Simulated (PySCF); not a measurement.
**Orbital energies, ionisation energy and electron affinity**

Compound: acetyl cyanide, C3H3NO.
SMILES with atom numbers: `[CH3:1][C:2](=[O:3])[C:4]#[N:5]` (hydrogens: H6, H7, H8 on C1)

Geometry (PBE0-D3(BJ)/def2-SVP, Å), atoms numbered from 1 in this order:
```
atom  x, y, z in Å
C1    -0.946    0.071    0.141
C2     0.479    0.486   -0.047
O3     0.883    1.617   -0.029
C4     1.432   -0.628   -0.270
N5     2.180   -1.494   -0.444
H6    -1.030   -0.583    1.024
H7    -1.286   -0.518   -0.726
H8    -1.573    0.962    0.268
```

Level: CAM-B3LYP/def2-SVPD (PySCF). Frontier orbitals with their largest atomic shares (Löwdin; up to four atoms above 4 %):

```json
{"orbital": "HOMO−3", "ε (eV)": "-12.83", "main atoms": "N5 76 %, C4 16 %"}
{"orbital": "HOMO−2", "ε (eV)": "-11.98", "main atoms": "N5 49 %, C4 38 %, C1 5 %"}
{"orbital": "HOMO−1", "ε (eV)": "-11.88", "main atoms": "N5 42 %, C4 33 %, O3 17 %, C2 7 %"}
{"orbital": "HOMO", "ε (eV)": "-10.41", "main atoms": "?"}
{"orbital": "LUMO", "ε (eV)": "-1.45", "main atoms": "C2 30 %, O3 29 %, N5 17 %, C4 14 %"}
{"orbital": "LUMO+1", "ε (eV)": "0.94", "main atoms": "C1 31 %, C4 18 %, C2 14 %, H6 12 %"}
{"orbital": "LUMO+2", "ε (eV)": "1.27", "main atoms": "N5 36 %, C4 32 %, C2 10 %, O3 9 %"}
```

Question: What vertical ionisation energy does ΔSCF give, and how far is −ε(HOMO) from it?

Answer: ΔSCF: 11.35 eV (1095 kJ/mol; threshold wavelength 109 nm); ⟨S²⟩ of the doublet left behind is 0.759, against 0.75 for a pure doublet. −ε(HOMO) is 10.41 eV, 0.94 eV below it. For the exact functional −ε(HOMO) would equal the first vertical ionisation energy; CAM-B3LYP (range-separated hybrid) falls short of its own ΔSCF value by 8 %. Holes in the HOMO−1 and HOMO−2 were tried too where these lie within 1.2 eV of the HOMO; the lowest converged state counts.

Question: On which atoms does the HOMO lie?

Answer: O3 (ketone oxygen) 66 %, C2 (acyl cyanide carbonyl carbon) 11 %, C1 (methyl carbon next to a carbonyl) 9 %, C4 (nitrile carbon) 8 %, so more than half of it is on one atom. The HOMO−1 lies 1.47 eV lower.

Question: And the vertical electron affinity, the fundamental gap, Mulliken's electronegativity and the hardness (with the factor ½)?

Answer: EA = 0.48 eV by ΔSCF (−ε(LUMO) = 1.45 eV). IE − EA = 10.87 eV against an orbital gap of 8.96 eV; (IE + EA)/2 = 5.92 eV; (IE − EA)/2 = 5.43 eV.

Question: The lowest singlet excitation (vertical TDDFT, same level) lies at 4.10 eV. How far is it below IE − EA?

Answer: IE − EA = 10.87 eV, so by 6.77 eV.

Question: How many of the 10 lowest singlet excitations (vertical TDDFT, same level) lie below the ionisation energy?

Answer: All 10; they run from 4.10 to 9.20 eV.

Isolated species at its PBE0-D3(BJ)/def2-SVP geometry, gas phase.

Time and hardware: the TDDFT CAM-B3LYP/def2-SVPD run behind this (8 atoms in its input) needed 47 s (wall time) on one thread of Arm Neoverse N1, with a peak memory of 0.56 GiB. The host was shared, so the time is rough.
